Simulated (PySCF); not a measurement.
C₄H₆NO (doublet state).
Z-matrix (Å and degrees, GFN2-xTB geometry), rows numbered from 1:
```
C 
C   1  1.2936
C   2  1.5017  1  125.80
C   2  1.5304  1  121.72  3   176.37
N   4  1.3474  2  114.01  1    35.84
O   4  1.2070  2  122.00  1  -143.62
H   1  1.0659  2  138.42  3  -176.83
H   3  1.0896  2  109.89  1  -112.13
H   3  1.0880  2  108.93  1   129.76
H   3  1.0855  2  110.69  1     8.64
H   5  1.0071  4  119.29  2  -178.60
H   5  1.0043  4  121.24  2     0.79
```

The hyperfine couplings belong to this conformer and change with its torsions.

Identity: `[H]/[C]=C(/C)C(N)=O` [radical].

Method used: PySCF 2.14.0, UKS B3LYP, pcH-1 on C H N O, non-relativistic, mean-field spin-orbit, GIAO. Geometry: GFN2-xTB, one conformer, isolated molecule. A GFN2-xTB geometry isn't a minimum of the functional, and hyperfine couplings can be far from their values at a DFT geometry. The frame is twisted about the C2–C4 bond at this geometry (dihedral C3–C2–C4–O6 = 33°); couplings at other torsion angles weren't computed.

**Question.** Count the α and β electrons and give S(S+1).

**Answer.** Nα = 23, Nβ = 22 (45 in all), and S(S+1) = 0.75 for S = 1/2.

Mulliken spin populations, one withheld:

```tsv
atom	bound to	population
C1	C2, H7	+1.0161
C2	C1, C3, C4	?
C3	C2, H8, H9, H10	+0.0452
C4	C2, N5, O6	+0.0629
N5	C4, H11, H12	+0.0088
O6	C4	+0.0306
H7	C1	+0.0046
H8	C3	-0.0031
H9	C3	-0.0030
H10	C3	+0.0019
H11	N5	+0.0003
H12	N5	-0.0009
```

**Question.** Fill in the missing population.

**Answer.** 1 − (1.1634) gives -0.164, since all populations sum to 2S.

**Question.** Sum the populations by element and by sign.

**Answer.** Carbon +0.96, oxygen +0.03, nitrogen +0.01, hydrogen 0.00. The positive populations sum to 1.17, the negative ones to -0.17.

**Question.** With ⟨S²⟩ = 0.7593, find the sum of squared α–β overlaps and estimate the admixture of higher spin.

**Answer.** For a single determinant ⟨S²⟩ = S(S+1) + Nβ − Σ|⟨iα|jβ⟩|², so the squared overlaps of occupied orbitals sum to 22 − 0.0093 = 21.9907. If the quartet state (S + 1) were the only admixture, its weight would be 0.0093/(2S + 2) = 0.31 %. For Kohn–Sham this describes the determinant of the orbitals, not the true wave function.

**Question.** What Fermi-contact NMR shifts do the couplings of C2, C3, N5, H7, H8/H9/H10, H11, H12 imply at 298 K (Curie law, g = gₑ)?

**Answer.** δ = a_FC·h·gₑ μB S(S+1)/(3 g_N μN kT), with k/h = 20836.6 MHz/K:

| nuclei | isotope | a_FC (MHz) | g_N | contact shift (ppm) |
| --- | --- | --- | --- | --- |
| C2 | 13C | -18.28 | 1.4048 | -1926 |
| C3 | 13C | 45.76 | 1.4048 | +4821 |
| N5 | 14N | -0.93 | 0.4038 | -339 |
| H7 | 1H | 36.21 | 5.5857 | +960 |
| H8/H9/H10 | 1H | -6.55 | 5.5857 | -174 |
| H11 | 1H | -1.55 | 5.5857 | -41 |
| H12 | 1H | -1.59 | 5.5857 | -42 |

The sign follows the spin density at the nucleus: positive density means a positive shift. Entries for several nuclei are means.

Class means assume fast exchange of nuclei equivalent by connectivity; if that motion is slow, each nucleus keeps its own coupling. H11 and H12 aren't averaged: N5 is flat or nearly so (angle sum 360°), and its turn about the short N5–C4 bond (1.35 Å) is taken as slow. The three 1H nuclei of mean -6.6 MHz run from -10.5 to -4.5 MHz in the frozen geometry.

Timing: the PySCF run behind this (12 atoms in its input) needed 31 s of wall time on one thread (processor not recorded).
